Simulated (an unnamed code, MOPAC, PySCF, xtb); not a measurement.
Noncovalent pair: CH4 (SMILES C) (first 5 atoms) with CH4 (SMILES C); geometry from B3LYP-D3(BJ)/def2-TZVP.
(charge 0, multiplicity 1):
```tsv
atom	x (Å)	y (Å)	z (Å)
C	0.0422	-0.1121	0.0652
H	-0.0644	-1.0933	0.5255
H	0.0789	-0.2194	-1.0181
H	-0.8074	0.5108	0.3411
H	0.9616	0.3540	0.4163
C	-0.0422	0.1121	3.7348
H	-0.2585	1.0755	3.2756
H	-0.7935	-0.6128	3.4249
H	0.9419	-0.2279	3.4157
H	-0.0587	0.2130	4.8192
```

Monomers are frozen at their geometry in the pair; levels with a basis set take the counterpoise correction. Rows marked so take none.

Cores are frozen in the correlated methods. CBS(a, b) extrapolates the correlation energy as X⁻³ and adds the Hartree–Fock energy of set b. Rows in 6-311+G**, 6-31G* carry no dispersion term and start afresh at each structure (6-31G* with six Cartesian d functions). The state that PM6 reach isn't checked.

Codes used: unnamed code (Gaussian basis) for Hartree–Fock, density functionals and correlated methods; MOPAC for PM6 (differences of heats of formation); PySCF for 6-311+G** rows, 6-31G* rows, the dispersion terms; xtb for the GFN methods. Values without a source in brackets are computed.

| level | interaction energy (kJ/mol) |
|---|---|
| GFN-FF | -2.0 |
| PM6 | -0.3 |
| GFN1-xTB | -1.6 |
| BLYP-D3(BJ)/def2-TZVPPD | -1.5 |
| B3LYP/6-311+G** (no counterpoise) | 1.8 |
| B3LYP/def2-TZVPPD | 1.8 |
| B3LYP-D3(BJ)/def2-TZVPPD | -2.0 |
| M06-2X/6-31G* (no counterpoise) | [?] |
| MP2/CBS(aug-cc-pVTZ, aug-cc-pVQZ) + ΔCCSD(T)/aug-cc-pVTZ | -2.2 |

Task: Some entries are withheld; supply them.

Result: 
- M06-2X/6-31G* (no counterpoise), interaction energy (kJ/mol): -2.7

The unnamed code is a first-principles code.
